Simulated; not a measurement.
C$_{2}$H$_{6}$O, triplet, at the geometry of the source list (a higher spin typed on purpose: for a closed-shell molecule this is an excited state). Base run: HF/6-31G* run with an electronic-structure code.

The program was given this input:
Input:
```yaml
crystal:
  periodic: [false, false, false]
  atoms:
    - {symbol: C, position_ang: [-0.86930000, 0.22680000, 0.20460000]}
    - {symbol: C, position_ang: [0.39090000, -0.35480000, -0.42720000]}
    - {symbol: O, position_ang: [1.55550000, 0.35850000, -0.07850000]}
    - {symbol: H, position_ang: [-1.74190000, -0.32460000, -0.13350000]}
    - {symbol: H, position_ang: [-0.98010000, 1.27070000, -0.07670000]}
    - {symbol: H, position_ang: [-0.81650000, 0.16210000, 1.29060000]}
    - {symbol: H, position_ang: [0.49360000, -1.41380000, -0.14560000]}
    - {symbol: H, position_ang: [0.33390000, -0.29170000, -1.51610000]}
    - {symbol: H, position_ang: [1.63380000, 0.36670000, 0.88230000]}
basis:
  gaussian:
    orbitals: 6-31G*
hamiltonian:
  xc: hf
magnetization: {spin_polarized: true, initial_magnetization: 2}
```

Each row names what was changed in the base input (with any setting that the change needs).

| change | ΔE vs base (kcal/mol) |
|---|---|
| base | 0.000 |
| lower_state_search = off | 0.000 |
| point_charge = charge:1.0 position_ang:-1.6323, 2.8697, 3.6109 | -3.90 |
| fitting.mean_field = cc-pVTZ-JKFIT | 0.014 |
| nuclear_model = gaussian | 0.012 |
| accuracy = high | -0.003 |
| lower_state_search = full | 0.000 |
| point_charge = charge:0.5 position_ang:0.7003, 4.0398, 2.6698 | -3.71 |
| forces = on | 0.000 |
| fitting.mean_field = def2-universal-JKFIT | 0.032 |
| point_charge = charge:-1.0 position_ang:1.7023, 1.123, -4.4474 | -6.21 |
